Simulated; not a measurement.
# C2H3Si (SMILES C#C[SiH2]) at UPBE0/aug-cc-pVDZ

Aim: the vertical electron affinity of C2H3Si at UPBE0/aug-cc-pVDZ, from 2 runs. 

The calculation is run with an electronic-structure code.

39 further runs of the same task are left out: 39 set aside as unsound or not needed. Runs told in other sessions of the task aren't counted.

## (1) The structure to begin with

C2H3Si has 6 atoms, charge 0, and is taken as a doublet. SMILES: `C#C[SiH2]`. Geometry: relaxed at PBE0-D4/def2-TZVP.

Bond lengths: C1–C2 1.210 Å, C2–Si3 1.803 Å, C1–H4 1.066 Å, Si3–H5 1.484 Å, Si3–H6 1.484 Å. Angles: C1–C2–Si3 174.9°, C2–C1–H4 179.3°, C2–Si3–H5 111.4°, C2–Si3–H6 111.4°, H5–Si3–H6 112.5°.

## (2) The energy at UPBE0/aug-cc-pVDZ

The input, input.yaml:

```yaml
crystal:
  periodic: [false, false, false]
  atoms:
    - {symbol: C, position_ang: [1.019700, -1.302300, 0.535000]}
    - {symbol: C, position_ang: [0.376000, -0.354500, 0.145700]}
    - {symbol: Si, position_ang: [-0.444500, 1.136900, -0.449500]}
    - {symbol: H, position_ang: [1.575400, -2.144400, 0.879400]}
    - {symbol: H, position_ang: [-1.137600, 0.894600, -1.738800]}
    - {symbol: H, position_ang: [-1.346900, 1.705600, 0.581800]}
basis:
  gaussian: {orbitals: aug-cc-pVDZ}
magnetization: {spin_polarized: true, initial_magnetization: 1}
hamiltonian: {xc: {name: PBE0}}
accuracy: high
output: {orbitals: {seedname: orbitals}}
```

Launch:

```
dft run input.yaml --threads 1 --pin off --max-ram 2610MiB --events-out events.jsonl --progress --plain --runs-dir runs
```

The program printed:

```text
Warning: RAYON_NUM_THREADS=1 ignored (pool sized by the plan → 1); use --threads N
Functional definition: PBE0
  name "PBE0"
  parameter a = 0.25
  parameter kappa = 0.804
  parameter beta = 0.06672455060314922
  exchange = (1 - a)*pbe_x(kappa = kappa, mu = beta*pi^2/3) + a*exact_x
  correlation = pbe_c(beta = beta)
1869 factors; integrals over basis functions are off by at most 3.6e-9 eV
mean field evaluation 1: about -9983.9134 eV, gradient 3.4e1 eV
mean field evaluation 2: about -9966.1260 eV, gradient 5.8e1 eV
mean field evaluation 4: about -9990.5989 eV, gradient 1.1e1 eV
mean field evaluation 8: about -9991.2371 eV, gradient 9.3e-2 eV
mean field evaluation 16: about -9991.2373 eV, gradient 3.5e-4 eV
mean field -9991.23726906 eV, -367.1711973342 hartree, gradient 3.4e-8 eV, S^2 0.757836; 0 other end points of the search recorded, 0 dependent functions left out
reference -9991.23727529 eV, -367.1711975632 hartree; 15, 14 occupied and 85, 86 virtual orbitals, 1869 factors
Total energy: -9991.23727529 eV, -367.1711975632 hartree
```

Run time: 4.8 s. Hardware: 1 thread of AMD EPYC 9R45 (Zen 5), shared host; peak memory 0.4 GiB.

## (3) The singlet anion at the same level

The input, job.yaml:

```yaml
crystal:
  periodic: [false, false, false]
  atoms:
    - symbol: C
      position_ang: [1.019700, -1.302300, 0.535000]
    - symbol: C
      position_ang: [0.376000, -0.354500, 0.145700]
    - symbol: Si
      position_ang: [-0.444500, 1.136900, -0.449500]
    - symbol: H
      position_ang: [1.575400, -2.144400, 0.879400]
    - symbol: H
      position_ang: [-1.137600, 0.894600, -1.738800]
    - symbol: H
      position_ang: [-1.346900, 1.705600, 0.581800]
basis:
  gaussian: {orbitals: aug-cc-pVDZ}
total_charge: -1
magnetization: {spin_polarized: false}
hamiltonian: {xc: pbe0}
accuracy: high
output: {orbitals: {seedname: orbitals}}
```

Launch:

```
dft run job.yaml --threads 1 --pin off --max-ram 2610MiB --events-out events.jsonl --progress --plain --runs-dir runs
```

The program printed, cut to the lines that bear on the results:

```text
Warning: RAYON_NUM_THREADS=1 ignored (pool sized by the plan → 1); use --threads N
[... 7 set-up lines as earlier in the session ...]
1869 factors; integrals over basis functions are off by at most 3.6e-9 eV
mean field evaluation 1: about -9990.5514 eV, gradient 2.4e1 eV
mean field evaluation 2: about -9990.1811 eV, gradient 2.6e1 eV
mean field evaluation 4: about -9992.2885 eV, gradient 2.1e0 eV
mean field evaluation 8: about -9992.2970 eV, gradient 2.2e-2 eV
mean field evaluation 16: about -9992.2970 eV, gradient 3.3e-6 eV
mean field -9992.29704229 eV, -367.2101432819 hartree, gradient 4.0e-8 eV, S^2 0.000000; 0 other end points of the search recorded, 0 dependent functions left out
reference -9992.29704582 eV, -367.2101434117 hartree; 15, 15 occupied and 85, 85 virtual orbitals, 1869 factors
Total energy: -9992.29704582 eV, -367.2101434117 hartree
```

Run time: 2.4 s. Hardware: 1 thread of AMD EPYC 9R45 (Zen 5), shared host; peak memory 0.29 GiB.

## (4) What came out

At UPBE0/aug-cc-pVDZ:

| quantity | value |
| --- | --- |
| doublet C2H3Si: total energy | -367.17120 Eh |
| doublet C2H3Si: HOMO energy (highest over α and β) | -6.21 eV |
| doublet C2H3Si: LUMO energy (lowest over α and β) | -2.74 eV |
| doublet C2H3Si: ⟨S²⟩ | 0.758 |
| singlet anion: total energy | -367.21014 Eh |
| singlet anion: HOMO energy | 0.60 eV |
| singlet anion: LUMO energy | 2.86 eV |
| singlet anion: HOMO–LUMO gap (to an unbound level, set by the basis) | 2.26 eV |
| vertical electron affinity (to the singlet anion) | 1.060 eV |

**Reading.** At fixed nuclei the extra electron is bound by 1.06 eV (24 kcal/mol). The HOMO (singlet anion) lies at positive energy, 0.60 eV, from the functional's self-interaction, a short basis or an electron that isn't bound; only total energies against the neutral tell.
